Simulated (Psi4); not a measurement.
# BF2 (SMILES F[B]F): USVWN5/cc-pVTZ

Aim: the energy change on altering one bond length of BF2 at USVWN5/cc-pVTZ, from 2 runs. 

The calculation is run with Psi4 1.11.

1 further run of the same task is left out (set aside as unsound or not needed).

### 1 The system as given

BF2: 3 atoms, total charge 0, spin state doublet. As SMILES, `F[B]F`. The coordinates come from a PBE0-D4/def2-TZVP relaxation.

Bond lengths: F1–B2 1.306 Å, B2–F3 1.306 Å. Angles: F1–B2–F3 121.1°.

### 2 The energy at USVWN5/cc-pVTZ

bf2.dat

```
memory 1.6 GB

molecule {
  0 2
  F      0.96961847    -1.97344099     0.30235618
  B      0.52723359     0.45447913     0.34260735
  F     -1.51726111     1.39631863    -0.67009688
  units bohr
  symmetry c1
  no_reorient
  no_com
}

set {
  basis                cc-pVTZ
  reference            uks
  puream               true
  e_convergence        1e-09
  d_convergence        1e-08
  scf_type             pk
  dft_radial_points    99
  dft_spherical_points 590
  maxiter              200
}

e_tot, wfn = energy("scf", dft_functional={"name": "SVWN5", "x_functionals": {"LDA_X": {}}, "c_functionals": {"LDA_C_VWN": {}}}, return_wfn=True)
oeprop(wfn, "DIPOLE", "LOWDIN_CHARGES", "MAYER_INDICES", title="SCF")
```

Run with:

```sh
$ psi4 -i bf2.dat -o bf2.out -n 1
```

bf2.out:

```text
[...]
  Running in c1 symmetry.
[...]
  Nuclear repulsion =   55.302284354231013
[...]
  Multiplicity = 2
[...]
  Nalpha       = 12
  Nbeta        = 11
[...]
    Number of basis functions: 90
[...]
   @UKS iter   1:  -223.05581577416842   -3.23407e-01   5.21938e-03 ADIIS/DIIS
[...]
   @UKS iter  11:  -223.12093514703173   -9.94760e-13   8.93102e-10 DIIS
[...]
   @S^2 Observed:                7.515107452E-01
[...]
    Orbital Energies [Eh]
    ---------------------
    Alpha Occupied:
       1A    -24.143545     2A    -24.143531     3A     -6.565939
       4A     -1.161428     5A     -1.136331     6A     -0.547626
       7A     -0.511666     8A     -0.469287     9A     -0.462208
      10A     -0.415721    11A     -0.399245    12A     -0.208249
    Alpha Virtual:
      13A     -0.071895    14A      0.067889    15A      0.080910
      16A      0.138711    17A      0.140451    18A      0.277924
      19A      0.305611    20A      0.366293    21A      0.413394
      22A      0.443639    23A      0.454250    24A      0.548616
      25A      0.746262    26A      0.758512    27A      0.767399
[...]
  @UKS Final Energy:  -223.12093514703173
   => Energetics <=
    Nuclear Repulsion Energy =             55.3022843542310127
    One-Electron Energy =                -420.8592920262458961
    Two-Electron Energy =                 165.8060819965313044
    DFT Exchange-Correlation Energy =     -23.3700094715481406
    Empirical Dispersion Energy =           0.0000000000000000
    VV10 Nonlocal Energy =                  0.0000000000000000
    Total Energy =                       -223.1209351470317301
[...]
 Multipole Moments:
 ------------------------------------------------------------------------------------
     Multipole            Electronic (a.u.)      Nuclear  (a.u.)        Total (a.u.)
 ------------------------------------------------------------------------------------
 L = 1.  Multiply by 2.5417464519 to convert [e a0] to [Debye]
 Dipole X            :          2.3234056           -2.2926158            0.0307897
 Dipole Y            :          2.9501527           -2.9217056            0.0284471
 Dipole Z            :          1.6168524           -1.5966296            0.0202228
 Magnitude           :                                                    0.0465426
[...]
```

Run time: 9.6 s. Hardware: 1 thread of Intel Xeon Platinum 8488C (Sapphire Rapids), shared host; peak memory 0.46 GiB.

### 3 The distorted shape, same level

bf2.xyz

```xyz
3
BF2
F      0.583336    -1.429774     0.153609
B      0.279000     0.240500     0.181300
F     -0.802900     0.738900    -0.354600
```

job.py

```python
import psi4

psi4.set_memory('1600 MB')
psi4.set_num_threads(1)
psi4.set_output_file('output.dat', False)

with open('bf2.xyz') as f:
    atoms = ''.join(f.readlines()[2:])
molecule = psi4.geometry('0 2\n' + atoms + 'symmetry c1\nno_reorient\nno_com')

options = {'basis': 'cc-pVTZ', 'reference': 'uks', 'puream': True, 'e_convergence': 1e-09, 'd_convergence': 1e-08, 'scf_type': 'pk', 'dft_radial_points': 99, 'dft_spherical_points': 590, 'maxiter': 200}
psi4.set_options(options)

result, w = psi4.energy("scf", dft_functional={"name": "SVWN5", "x_functionals": {"LDA_X": {}}, "c_functionals": {"LDA_C_VWN": {}}}, molecule=molecule, return_wfn=True)
psi4.oeprop(w, "QUADRUPOLE", "MULLIKEN_CHARGES", "MAYER_INDICES", title="SCF")
print(f'scf energy: {result:.10f} Eh')
```

Run with:

```sh
$ python job.py
```

output.dat, cut to the lines that bear on the results:

```text
[...]
  Running in c1 symmetry.
[...]
  Nuclear repulsion =   48.593030245616106
[...]
  Multiplicity = 2
[...]
  Nalpha       = 12
  Nbeta        = 11
[...]
    Number of basis functions: 90
[...]
   @UKS iter   1:  -222.99685806755789   -4.90750e-01   5.10486e-03 DIIS/ADIIS
[...]
   @UKS iter  12:  -223.06057969296037   -8.81073e-13   3.51918e-09 DIIS
[...]
   @S^2 Observed:                7.521377707E-01
[...]
  @UKS Final Energy:  -223.06057969296037
   => Energetics <=
    Nuclear Repulsion Energy =             48.5930302456161058
    One-Electron Energy =                -407.8004789673278765
    Two-Electron Energy =                 159.3763465115995359
    DFT Exchange-Correlation Energy =     -23.2294774828481358
    Empirical Dispersion Energy =           0.0000000000000000
    VV10 Nonlocal Energy =                  0.0000000000000000
    Total Energy =                       -223.0605796929603741
[...]
 Multipole Moments:
 ------------------------------------------------------------------------------------
     Multipole            Electronic (a.u.)      Nuclear  (a.u.)        Total (a.u.)
 ------------------------------------------------------------------------------------
 L = 1.  Multiply by 2.5417464519 to convert [e a0] to [Debye]
 Dipole X            :          0.9343587           -1.0980745           -0.1637158
 Dipole Y            :         10.1946106           -9.4776682            0.7169425
 Dipole Z            :          1.6990460           -1.7053248           -0.0062788
 Magnitude           :                                                    0.7354242
 L = 2.  Multiply by 1.3450342976 to convert [e a0^2] to [Debye ang]
 Quadrupole XX       :        -45.1251034           33.0450937          -12.0800097
 Quadrupole XY       :         45.6340905          -44.6747910            0.9592995
[...]
  Mulliken Charges: (a.u.)
   Center  Symbol    Alpha    Beta     Spin     Total
       1     F     4.69497  4.59941  0.09556 -0.29438
       2     B     2.77921  1.88916  0.89004  0.33163
       3     F     4.52582  4.51143  0.01440 -0.03725
   Total alpha = 12.00000, Total beta = 11.00000, Total charge =  0.00000
  Mayer Bond Indices:
  Total Bond Index:
  Irrep: 1 Size: 3 x 3
[...]
```

Standard output:

```text
scf energy: -223.0605796930 Eh
```

It took 9 s on 1 thread of Intel Xeon Platinum 8488C (Sapphire Rapids), shared host; peak memory 0.44 GiB.

### 4 Outcome

Level: USVWN5/cc-pVTZ.

```
                                                         quantity          value
                                        first shape: total energy  -223.12094 Eh
                                       first shape: dipole moment         0.12 D
                  first shape: HOMO energy (highest over α and β)       -5.67 eV
                   first shape: LUMO energy (lowest over α and β)       -3.69 eV
                                                first shape: ⟨S²⟩          0.752
                                    distorted shape: total energy  -223.06058 Eh
                                   distorted shape: dipole moment         1.87 D
              distorted shape: HOMO energy (highest over α and β)       -6.80 eV
               distorted shape: LUMO energy (lowest over α and β)       -4.92 eV
                                            distorted shape: ⟨S²⟩          0.752
energy change with the F1–B2 bond stretched from 1.306 to 1.698 Å       1.642 eV
```

What this shows: With the F1–B2 bond stretched from 1.306 to 1.698 Å the energy rises by 1.64 eV (158 kJ/mol). The first shape isn't relaxed at this level, so the change isn't measured from a minimum. Mulliken charges (distorted shape) run from -0.29 on F1 to +0.33 on B2.
